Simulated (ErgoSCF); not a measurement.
# MgH2 (SMILES [MgH2]) at 6 levels

Aim: a comparison of 6 runs (HF/3-21G, HF/def2-SVP, B3LYP/6-31G*, BLYP/6-31+G*, PBE0/def2-SVP, PBE0/def2-TZVP) of MgH2. 

Program for the calculation: ErgoSCF 3.8.

10 further runs of the same task are left out: 3 that didn't finish, 7 set aside as unsound or not needed.

### Step 1. Starting point

MgH2: 3 atoms, total charge 0, spin state singlet. As SMILES, `[MgH2]`. The shape comes from GFN2-xTB, which is rough for such elements, and wasn't checked as a minimum.

Bond lengths: Mg1–H2 1.627 Å, Mg1–H3 1.627 Å. Angles: H2–Mg1–H3 180.0°.

### Step 2. A single-point energy at HF/3-21G (run 1)

Contents of job.ego:

```
set_nthreads("env")
scf.max_number_of_iterations = 120
charge = 0
basis = "3-21G"
scf.use_diagonalization = 1
tmpdir = "."
scf.output_mulliken_pop = 1
molecule_inline
Mg     0.00015118     0.00001890     0.00005669
H      1.15980051     2.69278414     0.92469968
H     -1.15993279    -2.69280304    -0.92475638
EOF
run "HF"
```

The basis set 3-21G is read from a file made from the Basis Set Exchange's data (not shown).

The run is started by

```bash
$ ergo job.ego
```

Standard output:

```text
[...]
INSC SCF_general constructor, number of basis functions: 17
[...]
INSC Energy   1 =       -115.20031472028
[...]
INDE E_LUMO =          0.05176124380
[...]
INSC Energy   9 =       -199.57735494363  ( diff     -0.000000000001819 )
[...]
RESC CONVERGED after   9 iterations.
RESC FINAL ENERGY:       -199.57735494363
[...]
INSC SCF: dipole_moment_x [atomic units] =       0.00020555
INSC SCF: dipole_moment_y [atomic units] =       0.00000581
INSC SCF: dipole_moment_z [atomic units] =       0.00007655
[...]
```

Run time: 0.58 s. Hardware: 1 thread of Arm Neoverse V1, shared host; peak memory 0.26 GiB.

### Step 3. The energy at HF/def2-SVP (run 2)

Contents of run.inp:

```
set_nthreads("env")
scf.max_number_of_iterations = 120
charge = 0
scf.output_mulliken_pop = 1
basis = "def2-SVP"
tmpdir = "."
scf.use_diagonalization = 1
molecule_inline Angstrom
Mg 0.000080 0.000010 0.000030
H  0.613740 1.424960 0.489330
H  -0.613810 -1.424970 -0.489360
EOF
run "HF"
```

The basis set def2-SVP is read from a file made from the Basis Set Exchange's data (not shown).

The run is started by

```bash
$ ergo run.inp
```

Standard output:

```text
[...]
INSC SCF_general constructor, number of basis functions: 28
[...]
INSC Energy   1 =        -77.23212983225
[...]
INDE E_LUMO =          0.05836023674
[...]
INSC Energy   9 =       -200.65584016805  ( diff     -0.000000000010118 )
[...]
RESC CONVERGED after   9 iterations.
RESC FINAL ENERGY:       -200.65584016805
[...]
INSC SCF: dipole_moment_x [atomic units] =       0.00022432
INSC SCF: dipole_moment_y [atomic units] =       0.00000822
INSC SCF: dipole_moment_z [atomic units] =       0.00008388
[...]
```

Wall time 1.1 s (1 thread of Arm Neoverse V1, shared host); peak memory 0.26 GiB.

Runs 3 to 5 aren't shown in full; the table further down has their settings and results.

### Step 4. The energy at PBE0/def2-TZVP (run 6)

Contents of run.inp:

```
set_nthreads("env")
molecule_inline
Mg   0.00015118   0.00001890   0.00005669
H    1.15980051   2.69278414   0.92469968
H   -1.15993279  -2.69280304  -0.92475638
EOF
XC.angint = 41
charge = 0
scf.use_diagonalization = 1
scf.output_mulliken_pop = 1
tmpdir = "."
XC.radint = 1e-11
XC.sparse_mode = 0
basis = "def2-TZVP"
scf.max_number_of_iterations = 120
run "PBE0"
```

The basis set def2-TZVP is read from a file made from the Basis Set Exchange's data (not shown).

The run is started by

```bash
$ ergo run.inp
```

Standard output:

```text
[...]
INDF Weighted mixed functional:
[...]
INSC Energy   1 =        -69.18287379682
[...]
INDE E_LUMO =         -0.01723573672
[...]
INSC Energy  11 =       -201.12059806856  ( diff     -0.000000000001876 )
[...]
RESC CONVERGED after  11 iterations.
RESC FINAL ENERGY:       -201.12059806856
[...]
INSC SCF: dipole_moment_x [atomic units] =       0.00020400
INSC SCF: dipole_moment_y [atomic units] =       0.00001670
INSC SCF: dipole_moment_z [atomic units] =       0.00007799
[...]
```

Wall time 3.6 s (1 thread of Arm Neoverse V1, shared host); peak memory 0.26 GiB.

### Step 5. Overview of the runs

```tsv
run	level	integration grid	radint	energy (Eh)	dipole moment (D)	wall time
1	HF/3-21G	–	–	-199.577355	0.00	0.58 s
2	HF/def2-SVP	–	–	-200.655840	0.00	1.1 s
3	B3LYP/6-31G* (spherical functions)	Turbo	1e-11	-201.243070	0.00	1.5 s
4	BLYP/6-31+G* (spherical functions)	Turbo	1e-11	-201.216283	0.00	1.4 s
5	PBE0/def2-SVP	Turbo	1e-11	-201.048606	0.00	1.6 s
6	PBE0/def2-TZVP	Turbo	1e-11	-201.120598	0.00	3.6 s
```

### Step 6. Outcome

| quantity | value |
| --- | --- |
| run 6: total energy | -201.12060 Eh |
| run 6: dipole moment | 0.00 D |

**Reading.** Totals of different functionals can't be ranked against each other. All runs together took 9.8 s, the longest 3.6 s.
